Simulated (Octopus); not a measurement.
# C2H3F (SMILES C=CF): a chain of runs, part 2 of 4

Octopus 16.4.

### Step 3. Energy and forces at PBE (scalar, in the pseudopotentials, hscv_pbe potentials, box margin 4 angstrom, extra states 0, grid spacing 0.161 angstrom, mix field default) (run 2)

Contents of geometry.xyz:

```xyz
6

C     -0.543200     0.087083    -0.435083
C      0.483000    -0.005617     0.384317
F      0.959200    -1.181717     0.803217
H     -1.050900    -0.792617    -0.808883
H     -0.887200     1.064783    -0.741983
H      1.039100     0.828083     0.798417
```

On the command line:

```bash
$ OMP_NUM_THREADS=1 octopus > gs.log
```

The program printed:

```text
Version                : 16.4
************************** Calculation Mode **************************
Input: [CalculationMode = gs]
Input: [SpinComponents = unpolarized]
******************************* Space ********************************
Octopus will run in 3 dimension(s).
Octopus will treat the system as periodic in 0 dimension(s).
Input: [AllElectronType = no]
Input: [PseudopotentialSet = hscv_pbe]
Reading Coordinates from geometry.xyz
****************************** Species *******************************
  Species 'C'
    type             : pseudopotential
    file format      : QSO
    valence charge   : 4.0
    atomic number    :   6
    form on file     : semilocal
    orbital origin   : from file
    lmax             : 1
    llocal           : 1
    projectors per l : 1
    total projectors : 1
    application form : kleinman-bylander
    orbitals         :  4
    bound orbitals   :  4
  Species 'F'
    type             : pseudopotential
    file format      : QSO
    valence charge   : 7.0
    atomic number    :   9
    form on file     : semilocal
    orbital origin   : from file
    lmax             : 1
    llocal           : 1
    projectors per l : 1
    total projectors : 1
    application form : kleinman-bylander
    orbitals         :  4
    bound orbitals   :  4
  Species 'H'
    type             : pseudopotential
    file format      : QSO
    valence charge   : 1.0
    atomic number    :   1
    form on file     : semilocal
    orbital origin   : from file
    lmax             : 0
    llocal           : 0
    projectors per l : 1
    total projectors : 0
    application form : local
    orbitals         :  1
    bound orbitals   :  1
***************************** Symmetries *****************************
Symmetry elements :
Symmetry group    : C1
Input: [CurvMethod = curv_affine]
Input: [DerivativesStencil = stencil_star]
Input: [SmearingFunction = semiconducting]
Input: [SymmetrizeDensity = no]
******************************* States *******************************
Total electronic charge  =       18.000
Number of states         =        9
States block-size        =        4
************************** Parallelization ***************************
Info: Octopus will run in *serial*
******************************** Grid ********************************
Simulation Box:
  Type = minimum
  Radius  [A] =   4.000
Main mesh:
  Spacing [A] = ( 0.161, 0.161, 0.161)    volume/point [A^3] =      0.00417
  # inner mesh =     126098
  # total mesh =     173822
  Grid Cutoff [eV] =  1450.677545    Grid Cutoff [Ry] =   106.622842
Input: [StatesPack = yes]
Input: [StatesOrthogonalization = cholesky_serial]
Info: the XCFunctional has been selected to match the pseudopotentials
      used in the calculation.
**************************** Theory Level ****************************
Input: [TheoryLevel = kohn_sham]
Exchange-correlation:
  Exchange
    Perdew, Burke & Ernzerhof (GGA)
  Correlation
    Perdew, Burke & Ernzerhof (GGA)
****************************** Hartree *******************************
Input: [DressedOrbitals = no]
The chosen Poisson solver is 'interpolating scaling functions'
Input: [FilterPotentials = filter_TS]
Info: Pseudopotential for C
  Radii for localized parts:
    local part     =  1.3 A
    non-local part =  0.8 A
    orbitals       =  4.8 A
Info: Pseudopotential for F
  Radii for localized parts:
    local part     =  1.6 A
    non-local part =  0.7 A
    orbitals       =  3.5 A
Info: Pseudopotential for H
  Radii for localized parts:
    local part     =  1.0 A
    non-local part =  0.0 A
    orbitals       =  4.6 A
Input: [RelativisticCorrection = non_relativistic]
Input: [DFTULevel = dft_u_none]
Input: [MagneticConstrain = 0]
****************** Approximate memory requirements *******************
Mesh
  global  :       1.3 MiB
  local   :       5.3 MiB
  total   :       6.6 MiB
States
  real    :      11.9 MiB (par_kpoints + par_states + par_domains)
  complex :      23.9 MiB (par_kpoints + par_states + par_domains)
Info: Generating external potential
      done.
Input: [InteractionTiming = timing_exact]
Info: Octopus initialization completed.
Info: Starting calculation mode.
Info: Allocating ground state wave-functions
      Block       1 contains       4 states:       1 -       4
      Block       2 contains       4 states:       5 -       8
      Block       3 contains       1 states:       9 -       9
Info: Ground-state allocation done.
**************************** Eigensolver *****************************
Input: [Eigensolver = cg]
Input: [Preconditioner = pre_filter]
Input: [PreconditionerFilterFactor = 0.5000]
Input: [SubspaceDiagonalization = standard]
Input: [MixField = potential] (what to mix during SCF cycles)
Input: [MixingScheme = broyden]
Info: Mixing uses    4 steps and restarts after   20 steps.
Input: [LCAOStart = lcao_states]
Input: [LCAOScaleFactor = 1.000]
Input: [LCAOMaximumOrbitalRadius = 10.58 A]
Info: Double-precision storage for     6 extra orbitals will be allocated.
Info: Unnormalized total charge =     17.998370
Info: Renormalized total charge =     18.000000
Info: Setting up Hamiltonian.
Info: Performing initial LCAO calculation with     15 orbitals.
Info: Getting Hamiltonian matrix elements.
Eigenvalues [eV]
 #st  Spin   Eigenvalue      Occupation
   1   --   -32.469194       2.000000
   2   --   -23.120008       2.000000
   3   --   -17.602274       2.000000
   4   --   -16.089928       2.000000
   5   --   -15.189952       2.000000
   6   --   -15.003859       2.000000
   7   --   -13.614682       2.000000
   8   --   -12.120825       2.000000
   9   --   -10.301362       2.000000
Info: Ground-state restart information will be written to 'restart/gs'.
Info: SCF using real wavefunctions.
Info: Starting SCF iteration.
*********************** SCF CYCLE ITER #    1 ************************
 etot  = -1.13600964E+03 abs_ev   =  1.69E+01 rel_ev   =  5.15E-02
 ediff =        4.17E+01 abs_dens =  3.37E+00 rel_dens =  1.87E-01
Converged eigenvectors: 0
#  State  Eigenvalue [eV]  Occupation    Error
      1      -34.036297    2.000000   ( 1.7E-01)
      2      -24.201126    2.000000   ( 1.0E-01)
      3      -18.645183    2.000000   ( 1.1E-01)
      4      -17.191872    2.000000   ( 1.0E-01)
      5      -16.230407    2.000000   ( 9.7E-02)
      6      -15.443776    2.000000   ( 7.7E-02)
      7      -14.498133    2.000000   ( 8.2E-02)
      8      -12.876884    2.000000   ( 1.2E-01)
      9      -10.825949    2.000000   ( 6.0E-02)
                                                                     ^
*********************** SCF CYCLE ITER #    2 ************************
 etot  = -1.10207029E+03 abs_ev   =  3.27E+01 rel_ev   =  1.11E-01
 ediff =        1.25E+00 abs_dens =  7.63E-01 rel_dens =  4.24E-02
Converged eigenvectors: 0
#  State  Eigenvalue [eV]  Occupation    Error
      1      -32.555295    2.000000   ( 3.6E-02)
      2      -21.866186    2.000000   ( 2.0E-02)
      3      -17.073604    2.000000   ( 2.0E-02)
      4      -15.559800    2.000000   ( 1.8E-02)
      5      -14.169574    2.000000   ( 1.8E-02)
      6      -13.783700    2.000000   ( 1.4E-02)
      7      -12.428687    2.000000   ( 1.1E-02)
      8      -11.265909    2.000000   ( 2.6E-02)
      9       -8.886740    2.000000   ( 1.3E-02)
                                                                     ^
[eigenvalue tables of the cycles between left out]
*********************** SCF CYCLE ITER #    3 ************************
 etot  = -1.03210993E+03 abs_ev   =  3.96E+01 rel_ev   =  1.55E-01
 ediff =        2.57E+00 abs_dens =  7.34E-01 rel_dens =  4.08E-02
*********************** SCF CYCLE ITER #    4 ************************
 etot  = -1.02414958E+03 abs_ev   =  2.55E+00 rel_ev   =  1.01E-02
 ediff =        2.93E-01 abs_dens =  1.39E-01 rel_dens =  7.73E-03
*********************** SCF CYCLE ITER #    5 ************************
 etot  = -1.03094951E+03 abs_ev   =  2.62E+00 rel_ev   =  1.02E-02
 ediff =        2.50E-01 abs_dens =  1.14E-01 rel_dens =  6.31E-03
*********************** SCF CYCLE ITER #    6 ************************
 etot  = -1.02519755E+03 abs_ev   =  3.49E+00 rel_ev   =  1.38E-02
 ediff =        2.11E-01 abs_dens =  5.47E-02 rel_dens =  3.04E-03
*********************** SCF CYCLE ITER #    7 ************************
 etot  = -1.02527159E+03 abs_ev   =  1.87E-01 rel_ev   =  7.40E-04
 ediff =        2.72E-03 abs_dens =  1.03E-02 rel_dens =  5.73E-04
*********************** SCF CYCLE ITER #    8 ************************
 etot  = -1.02563558E+03 abs_ev   =  1.85E-01 rel_ev   =  7.32E-04
 ediff =        1.34E-02 abs_dens =  4.70E-03 rel_dens =  2.61E-04
*********************** SCF CYCLE ITER #    9 ************************
 etot  = -1.02606184E+03 abs_ev   =  2.16E-01 rel_ev   =  8.54E-04
 ediff =        1.57E-02 abs_dens =  6.99E-03 rel_dens =  3.88E-04
*********************** SCF CYCLE ITER #   10 ************************
 etot  = -1.02624160E+03 abs_ev   =  8.36E-02 rel_ev   =  3.31E-04
 ediff =        6.61E-03 abs_dens =  2.19E-03 rel_dens =  1.22E-04
*********************** SCF CYCLE ITER #   11 ************************
 etot  = -1.02621063E+03 abs_ev   =  2.43E-02 rel_ev   =  9.62E-05
 ediff =        1.14E-03 abs_dens =  1.15E-03 rel_dens =  6.38E-05
*********************** SCF CYCLE ITER #   12 ************************
 etot  = -1.02619702E+03 abs_ev   =  7.84E-03 rel_ev   =  3.10E-05
 ediff =        5.00E-04 abs_dens =  4.70E-04 rel_dens =  2.61E-05
*********************** SCF CYCLE ITER #   13 ************************
 etot  = -1.02618811E+03 abs_ev   =  4.94E-03 rel_ev   =  1.96E-05
 ediff =        3.28E-04 abs_dens =  3.74E-04 rel_dens =  2.08E-05
*********************** SCF CYCLE ITER #   14 ************************
 etot  = -1.02619401E+03 abs_ev   =  3.27E-03 rel_ev   =  1.29E-05
 ediff =        2.17E-04 abs_dens =  7.84E-05 rel_dens =  4.35E-06
*********************** SCF CYCLE ITER #   15 ************************
 etot  = -1.02619457E+03 abs_ev   =  4.44E-04 rel_ev   =  1.76E-06
 ediff =        2.05E-05 abs_dens =  5.63E-05 rel_dens =  3.13E-06
*********************** SCF CYCLE ITER #   16 ************************
 etot  = -1.02619401E+03 abs_ev   =  1.49E-04 rel_ev   =  5.91E-07
 ediff =        2.07E-05 abs_dens =  1.41E-05 rel_dens =  7.82E-07
Converged eigenvectors: 0
#  State  Eigenvalue [eV]  Occupation    Error
      1      -30.446097    2.000000   ( 8.7E-07)
      2      -18.990199    2.000000   ( 4.0E-07)
      3      -14.725947    2.000000   ( 3.7E-07)
      4      -13.211415    2.000000   ( 3.6E-07)
      5      -11.709998    2.000000   ( 5.2E-07)
      6      -11.632063    2.000000   ( 1.9E-06)
      7      -10.119123    2.000000   ( 7.0E-07)
      8       -8.903619    2.000000   ( 1.1E-06)
      9       -6.683613    2.000000   ( 5.1E-07)
                                                                     ^
*********************** SCF CYCLE ITER #   17 ************************
 etot  = -1.02619434E+03 abs_ev   =  2.96E-04 rel_ev   =  1.17E-06
 ediff =        1.23E-05 abs_dens =  1.01E-05 rel_dens =  5.59E-07
Converged eigenvectors: 0
#  State  Eigenvalue [eV]  Occupation    Error
      1      -30.446105    2.000000   ( 6.9E-07)
      2      -18.990222    2.000000   ( 2.9E-07)
      3      -14.725963    2.000000   ( 3.0E-07)
      4      -13.211427    2.000000   ( 2.3E-07)
      5      -11.710007    2.000000   ( 5.2E-07)
      6      -11.632084    2.000000   ( 8.8E-07)
      7      -10.119149    2.000000   ( 3.4E-07)
      8       -8.903634    2.000000   ( 8.7E-07)
      9       -6.683631    2.000000   ( 3.8E-07)
                                                                     ^
Info: SCF converged in   17 iterations
** Warning:
**   Some of the states are not fully converged!
Info: Number of matrix-vector products:       2369
Octopus emitted 1 warning.
```

Wall time 38 s (1 thread of Intel Xeon Platinum 8375C at 2.90GHz (Ice Lake), shared host); peak memory 0.12 GiB.

Runs 3 to 12 aren't shown in full; the table further down has their settings and results.

(Part 2 of 4 ends here.)
